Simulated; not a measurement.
Skutterudite CoSb3, treated with revPBE (plane waves, PAW).

Input:

Input:
```yaml
crystal:
  lattice:
    - [-4.5529926167, 4.5529926167, 4.5529926167]
    - [4.5529926167, -4.5529926167, 4.5529926167]
    - [4.5529926167, 4.5529926167, -4.5529926167]
  atoms:
    - { symbol: Co, position: [0.0, 0.0, 0.5] }
    - { symbol: Co, position: [0.5, 0.5, 0.5] }
    - { symbol: Co, position: [0.5, 0.0, 0.0] }
    - { symbol: Co, position: [0.0, 0.5, 0.0] }
    - { symbol: Sb, position: [0.8409441054, 0.6661230407, 0.507067146] }
    - { symbol: Sb, position: [0.507067146, 0.8409441054, 0.6661230407] }
    - { symbol: Sb, position: [0.1748210647, 0.8409441054, 0.3338769593] }
    - { symbol: Sb, position: [0.492932854, 0.1590558946, 0.3338769593] }
    - { symbol: Sb, position: [0.8251789353, 0.1590558946, 0.6661230407] }
    - { symbol: Sb, position: [0.6661230407, 0.507067146, 0.8409441054] }
    - { symbol: Sb, position: [0.6661230407, 0.8251789353, 0.1590558946] }
    - { symbol: Sb, position: [0.1590558946, 0.6661230407, 0.8251789353] }
    - { symbol: Sb, position: [0.3338769593, 0.492932854, 0.1590558946] }
    - { symbol: Sb, position: [0.3338769593, 0.1748210647, 0.8409441054] }
    - { symbol: Sb, position: [0.1590558946, 0.3338769593, 0.492932854] }
    - { symbol: Sb, position: [0.8409441054, 0.3338769593, 0.1748210647] }
basis:
  ecutwfc: 520
  ecutrho_ratio: 4
  xc_grid: 2
kpoints:
  mp_grid: { grid: [6, 6, 6] }
hamiltonian:
  xc: revpbe
  dispersion: none
  pseudopotentials: { kind: paw }
scf:
  occupations: { method: fermi_dirac, width: 0.01 }
output:
  forces: true
  stress: true
  eigenvalues: true
relax:
  f_tol: 0.004
  escape_saddle: false
  max_steps: 80
```

From the output:

```
WARN output.stress: scf.convergence.dr2_threshold = 1.6e-8 eV (the default of a walk held to its f_tol) is looser than the 1.6e-9 eV advised for a printed …
Relaxation: its limit of steps is 80 (relax.max_steps)
Crystal: 16 atoms, lattice volume = 377.529 Å³
Basis set: ecut = 520 eV, 10149 PW (Γ), exchange–correlation on 120×120×120 points (8 copies of the dense FFT grid, shifted against one another)
Bands: 149, of which v1, the nominal top of the filled ones, is band 124 counted from 1 (123 counted from 0)
Symmetry: 24 space group operations
Space group: Im-3 (ITA 204), of the structure as read, at distance tolerance 7.2e-5 Å
k-points: 18 of 216
Functional: x = revpbe(κ = 1.245, μ = 0.2195149727645171), c = pbe(β = 0.06672455060314922)
SCF iter   1: F=—  HF=-98409.224173 eV  |F-HF|=—  |Δ(HF+E_count)|=         —  Δρ=2.58e-3  dr2=1.60e-2
SCF iter   2: F=—  HF=-98409.228711 eV  |F-HF|=—  |Δ(HF+E_count)|=   4.54e-3  Δρ=2.58e-3  dr2=1.89e-2
  ...
SCF 1 converged in 10 iterations: F = -98409.233224 eV  dr2 = 1.73e-7
Crystal: 16 atoms, lattice volume = 377.529 Å³
Initial density: handed on by an earlier stage of this run
  ...
relax step   3: F+E_penalty+E_count = -98409.23326740 eV  Δ(F+E_penalty+E_count) = -4.291e-5 eV  max|allowed force component| = 5.497e-5 eV/Å  Δτ_max = 0.0009 Å  (8 SCF iters, accepted)
SCF converged after 8 iterations
Free energy (F): -98409.233267 eV
Internal energy: -98409.233267 eV  (E = F + TS)
E sigma→0 (E₀):  -98409.233267 eV
Fermi energy:    11.859319 eV
--- Forces (eV/Å), atoms counted from 1 ---
  atom   1  Co     0.00000000    -0.00000000     0.00000000
  atom   2  Co     0.00000000    -0.00000000    -0.00000000
  atom   3  Co     0.00000000    -0.00000000     0.00000000
  atom   4  Co     0.00000000    -0.00000000    -0.00000000
  atom   5  Sb    -0.00000563     0.00005497     0.00000000
  atom   6  Sb     0.00000000    -0.00000563     0.00005497
  atom   7  Sb    -0.00000000     0.00000563     0.00005497
  atom   8  Sb    -0.00000000     0.00000563    -0.00005497
  atom   9  Sb     0.00000000    -0.00000563    -0.00005497
  atom  10  Sb     0.00005497    -0.00000000    -0.00000563
  atom  11  Sb    -0.00005497     0.00000000    -0.00000563
  atom  12  Sb    -0.00000563    -0.00005497    -0.00000000
  atom  13  Sb    -0.00005497    -0.00000000     0.00000563
  atom  14  Sb     0.00005497    -0.00000000     0.00000563
  atom  15  Sb     0.00000563    -0.00005497    -0.00000000
  atom  16  Sb     0.00000563     0.00005497    -0.00000000
--- Stress (GPa, compression-positive) ---
        1.694680      -0.000000       0.000000
       -0.000000       1.694680      -0.000000
        0.000000       0.000000       1.694680
  P = ⅓ Tr σ = 1.6947 GPa (16.947 kbar)
```

The cell is one volume of an energy–volume scan, off the minimum.

The PAW data were made under PBE.

The program is an electronic-structure code.
